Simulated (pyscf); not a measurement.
`[AsH2]` [doublet] + `[H][H]` + `[GeH2]` [singlet] → `[AsH3]` + `[GeH3]` [doublet] (three-body step in which H2 is split between the AsH2 radical and germylene; doublet surface; H–H broken, As–H, Ge–H formed). Single points on ωB97X-D3(BJ)/def2-SVP structures (PySCF, gas phase). Energies in eV from the separated reactants.

```
level                   barrier  reaction energy
----------------------  -------  ---------------
ωB97X-D3(BJ)/def2-TZVP    -0.21            -1.57
PBE/def2-TZVP             -0.60            -1.53
r²SCAN/def2-TZVP              ?                ?
B3LYP-D3(BJ)/def2-TZVP    -0.34            -1.38
ωB97M-D3(BJ)/def2-TZVP        ?            -1.42
HF/def2-TZVP               0.74            -1.33
```

Some entries are withheld; supply them.


- r²SCAN/def2-TZVP, barrier: -0.56
- r²SCAN/def2-TZVP, reaction energy: -1.67
- ωB97M-D3(BJ)/def2-TZVP, barrier: -0.10

On the reactant side the descent ends in a bound adduct, 0.39 eV under the separated species and 0.19 eV under the saddle at ωB97X-D3(BJ)/def2-TZVP. At ωB97X-D3(BJ), B3LYP-D3(BJ), ωB97M-D3(BJ) the saddle lies under the separated reactants, which points to a path from their complex (located at ωB97X-D3(BJ) alone). At PBE, r²SCAN this geometry lies under the reactants; that is no barrier but a single point on another level's saddle, and no saddle was searched for at these levels themselves. This is the saddle that the search found; another between the same sides may lie lower. Elements up to Kr have no core potential and no relativistic terms here.
